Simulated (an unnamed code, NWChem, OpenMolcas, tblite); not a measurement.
**Ligand exchange: BrCl + C3H7F → ClF + C3H7Br**

Species: BrCl (bromine chloride), singlet; C3H7F (1-fluoropropane) `CCCF`, singlet; ClF (chlorine monofluoride), singlet; C3H7Br (1-bromopropane) `CCCBr`, singlet. The partners trade Br for F: Cl–Br and C–F bonds give way to Cl–F and C–Br.

Shapes, held fixed at every level: PBE0-D4/def2-TZVP; BrCl at the measured bond length. Flexible molecules stand in one conformer, not always the lowest. Programs: unnamed code, NWChem 7.3.0, OpenMolcas 26.06, tblite 0.8.0. A level may come from different programs for different species; with the same settings they agree closely. Electronic energies: no zero-point or thermal term.

```tsv
level	kind	ΔE (kJ/mol)
GFN1-xTB	semi-empirical	+158.1
HF/STO-3G	Hartree–Fock	+148.0
HF/3-21G	Hartree–Fock	+115.1
HF/def2-SVP	Hartree–Fock	+175.9
PBE0/def2-SVP	global hybrid	+155.6
B3LYP/6-31G* (Cartesian functions)	global hybrid	+147.0
```

B3LYP/6-31G* (Cartesian functions) gives ΔE = +147.0 kJ/mol; the levels span +115.1 to +175.9. The median of the levels is +151.8. No measured value is set beside it here. Relativity is left out for Br. Rows in sets without polarisation functions are far from converged.

The unnamed code was a development build.
